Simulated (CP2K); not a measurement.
**CH5SSi− (SMILES CS[SiH2-]) at GFN2-xTB**

Aim: the energy difference between two shapes of CH5SSi− at GFN2-xTB, from 2 runs. 

Program for the calculation: CP2K 2026.2.

1 further run of the same task is left out (set aside as unsound or not needed).

## 1. The system as given

The species is CH5SSi− (8 atoms), meant as a singlet with charge -1. SMILES: `CS[SiH2-]`. Geometry: relaxed at GFN2-xTB. This is one conformer, not always the lowest.

Bond lengths: C1–S2 1.806 Å, S2–Si3 2.226 Å, C1–H4 1.092 Å, C1–H5 1.090 Å, C1–H6 1.091 Å, Si3–H7 1.477 Å, Si3–H8 1.486 Å. Angles: C1–S2–Si3 94.5°, S2–C1–H4 109.4°, S2–C1–H5 109.6°, S2–C1–H6 109.0°, S2–Si3–H7 96.0°, S2–Si3–H8 97.8°, H4–C1–H5 108.9°, H4–C1–H6 109.4°, H5–C1–H6 110.5°, H7–Si3–H8 100.1°.

## 2. The energy at GFN2-xTB

File gas.inp:

```
&GLOBAL
  PROJECT_NAME gas
  RUN_TYPE ENERGY
  PRINT_LEVEL MEDIUM
&END GLOBAL

&FORCE_EVAL
  METHOD Quickstep
  &DFT
    CHARGE -1
    ! Quickstep
    &QS
      METHOD XTB
      EPS_DEFAULT 1.0E-10
      &XTB
        GFN_TYPE TBLITE
        &TBLITE
          METHOD GFN2
        &END TBLITE
        CHECK_ATOMIC_CHARGES F
      &END XTB
    &END QS
    &POISSON
      PERIODIC NONE
      POISSON_SOLVER ANALYTIC
    &END POISSON
    ! SCF settings
    &SCF
      SCF_GUESS ATOMIC
      EPS_SCF 1.0E-06
      MAX_SCF 150
      ADDED_MOS 8
      &DIAGONALIZATION
        ALGORITHM STANDARD
      &END DIAGONALIZATION
      &MIXING
        METHOD DIRECT_P_MIXING
        ALPHA 0.4
      &END MIXING
    &END SCF
    &PRINT
      &MOMENTS
        PERIODIC F
        REFERENCE COM
        MAX_MOMENT 1
      &END MOMENTS
      &MO ON
        ENERGIES T
        OCCUPATION_NUMBERS T
        NDIGITS 6
        &EACH
          QS_SCF 0
        &END EACH
        ADD_LAST NUMERIC
      &END MO
      &HIRSHFELD OFF
      &END HIRSHFELD
    &END PRINT
  &END DFT
  ! structure
  &SUBSYS
    ! vacuum box
    &CELL
      ABC 15.9 16.3 14.3
      PERIODIC NONE
    &END CELL
    &COORD
      C     -0.812100     1.033950    -0.303410
      S      0.221330     0.446760     1.056240
      Si     1.145730    -1.198460    -0.125230
      H     -1.591620     0.298080    -0.511020
      H     -0.201210     1.163340    -1.197250
      H     -1.274070     1.979990    -0.016530
      H      2.277950    -1.431860     0.794760
      H      0.233980    -2.291790     0.302440
    &END COORD
    &TOPOLOGY
      &CENTER_COORDINATES
      &END CENTER_COORDINATES
    &END TOPOLOGY
  &END SUBSYS
&END FORCE_EVAL
```

Run with:

```
OMP_NUM_THREADS=1 cp2k.psmp -i gas.inp -o gas.out
```

What it wrote:

```text
CP2K| version string:                                       CP2K version 2026.2
[...]
 GLOBAL| Method name                                                        CP2K
[...]
 GLOBAL| Run type                                                         ENERGY
[...]
                             - Atoms:                                          8
[...]
                             - Spherical basis functions:                     27
[...]
 Number of electrons:                                                         20
[...]
  *** SCF run converged in    14 steps ***
[...]
  Fermi energy:                                                -0.02460895402284
[...]
 TB_DIPOLE| Moment [Debye]         -0.56549493       1.01457746      -3.06295766
 TB_DIPOLE| Derivative [a.u.]       0.00000000       0.00000000       0.00000000
[...]
 ENERGY| Total FORCE_EVAL ( QS ) energy [hartree]             -9.826993216313271
[...]
```

Run time: 0.86 s. Hardware: 1 thread of Intel Xeon 6975P-C (Granite Rapids), shared host; peak memory 0.19 GiB.

## 3. The distorted shape, same level

File job.inp:

```
&GLOBAL
 PROJECT_NAME job
 RUN_TYPE ENERGY
 PRINT_LEVEL MEDIUM
&END GLOBAL

&FORCE_EVAL
 METHOD QUICKSTEP
 &DFT
  CHARGE -1
  MULTIPLICITY 1
  &QS
   METHOD XTB
   EPS_DEFAULT 1.0E-10
   &XTB
    GFN_TYPE TBLITE
    &TBLITE
     METHOD GFN2
    &END TBLITE
    CHECK_ATOMIC_CHARGES F
   &END XTB
  &END QS
  # no periodic images
  &POISSON
   PERIODIC NONE
   POISSON_SOLVER ANALYTIC
  &END POISSON
  # self-consistent field
  &SCF
   SCF_GUESS ATOMIC
   EPS_SCF 1.0E-06
   MAX_SCF 150
   ADDED_MOS 8
   &DIAGONALIZATION
    ALGORITHM STANDARD
   &END DIAGONALIZATION
   &MIXING
    METHOD DIRECT_P_MIXING
    ALPHA 0.4
   &END MIXING
  &END SCF
  # extra output
  &PRINT
   &MOMENTS
    PERIODIC F
    REFERENCE COM
    MAX_MOMENT 1
   &END MOMENTS
   &MO ON
    ENERGIES T
    OCCUPATION_NUMBERS T
    NDIGITS 6
    &EACH
     QS_SCF 0
    &END EACH
    ADD_LAST NUMERIC
   &END MO
   &HIRSHFELD OFF
   &END HIRSHFELD
  &END PRINT
 &END DFT
 &SUBSYS
  &CELL
   ABC [angstrom] 15.9 16.2 14.3
   PERIODIC NONE
  &END CELL
  &COORD
   C     -0.785172     1.003222    -0.308500
   S      0.218831     0.425916     1.112212
   Si     1.168782    -1.211424    -0.144267
   H     -1.653047     0.261902    -0.461664
   H     -0.260021     1.113734    -1.167763
   H     -1.299015     1.969362    -0.036189
   H      2.292905    -1.441640     0.746182
   H      0.141964    -2.234926     0.382017
  &END COORD
  &TOPOLOGY
   &CENTER_COORDINATES
   &END CENTER_COORDINATES
  &END TOPOLOGY
 &END SUBSYS
&END FORCE_EVAL
```

Run with:

```
OMP_NUM_THREADS=1 cp2k.psmp -i job.inp -o job.out
```

What it wrote:

```text
CP2K| version string:                                       CP2K version 2026.2
[...]
 GLOBAL| Method name                                                        CP2K
[...]
 GLOBAL| Run type                                                         ENERGY
[...]
                             - Atoms:                                          8
[...]
                             - Spherical basis functions:                     27
[...]
 Number of electrons:                                                         20
[...]
  *** SCF run converged in    14 steps ***
[...]
  Fermi energy:                                                -0.03039813039239
[...]
 TB_DIPOLE| Moment [Debye]         -0.01244619       0.85368322      -3.26706168
 TB_DIPOLE| Derivative [a.u.]       0.00000000       0.00000000       0.00000000
[...]
 ENERGY| Total FORCE_EVAL ( QS ) energy [hartree]             -9.817617314809445
[...]
```

It took 0.9 s on 1 thread of Intel Xeon 6975P-C (Granite Rapids), shared host; peak memory 0.19 GiB.

## 4. Results

Level: GFN2-xTB.

| quantity | value |
| --- | --- |
| first shape: total energy | -9.82699 Eh |
| first shape: HOMO energy | -2.83 eV |
| first shape: LUMO energy | 0.23 eV |
| first shape: HOMO–LUMO gap | 3.06 eV |
| distorted shape: total energy | -9.81762 Eh |
| distorted shape: HOMO energy | -2.93 eV |
| distorted shape: LUMO energy | 0.07 eV |
| distorted shape: HOMO–LUMO gap | 3.00 eV |
| energy change with the atoms displaced | 0.255 eV |

**Reading.** With the atoms displaced the energy rises by 0.26 eV (24.6 kJ/mol). 
